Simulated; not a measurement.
Candidate structures of ZnS, relaxed level by level: ZnS (P6₃mc, No. 186, 40 atoms in the cell; start mp-561286; long-period stacking polytype); ZnS (model structure, started from the BeO type, P4₂/mnm, No. 136, 8 atoms in the cell); ZnS (model structure, started from the GeS type, Pnma, No. 62, 8 atoms in the cell); zinc-blende ZnS. Levels: PBE (plane waves, PAW), r²SCAN (PAW).

### Question
Rank the structures in energy at 0 K, level by level.

### Answer
Lowest: PBE, zinc-blende ZnS (within 10 meV/atom of ZnS (P6₃mc, No. 186, 40 atoms in the cell; start mp-561286; long-period stacking polytype), too close to call); r²SCAN, zinc-blende ZnS (within 10 meV/atom of ZnS (P6₃mc, No. 186, 40 atoms in the cell; start mp-561286; long-period stacking polytype), too close to call). Energies above the lowest of these candidates, meV/atom:

```csv
structure,PBE,r²SCAN
zinc-blende ZnS,0,0
"ZnS (P6₃mc, No. 186, 40 atoms in the cell; start mp-561286; long-period stacking polytype)",0,0
"ZnS (model structure, started from the BeO type, P4₂/mnm, No. 136, 8 atoms in the cell)",41,51
"ZnS (model structure, started from the GeS type, Pnma, No. 62, 8 atoms in the cell)",95,117
```

Zinc-blende ZnS is a known phase; its cell was built from the prototype and its volume fitted at each level.

Static-lattice energies; unlike cells have unlike k meshes, which leaves some meV/atom of uncertainty, and other structures than these can lie lower.

Note: the relaxation could not lower the start's symmetry, so the cell can be a saddle point above a distorted one.

A model structure was made by putting elements into a prototype or built by hand; it is no filed structure, need not be a known phase, and can be a saddle point held by its symmetry.

A start named mp-… is a Materials Project structure, which need not be a measured phase.
